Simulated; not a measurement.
Results of PBE (PAW) for bcc Na.

Run with plane-wave cutoff 500 eV, 10×10×1 k mesh (along the axes of the cell as run), Fermi–Dirac smearing 0.1 eV, scalar-relativistic PAW data made under PBE.

Question: Estimate the surface energy of the (221) face and work function of the (221) face that the calculation returns.

Answer: 
* **surface energy of the (221) face**: 0.24 J/m²
* **work function of the (221) face**: 2.70 eV

The slab of 18 atoms is relaxed and unreconstructed.

The computed numbers hold no vibrational or temperature effects.
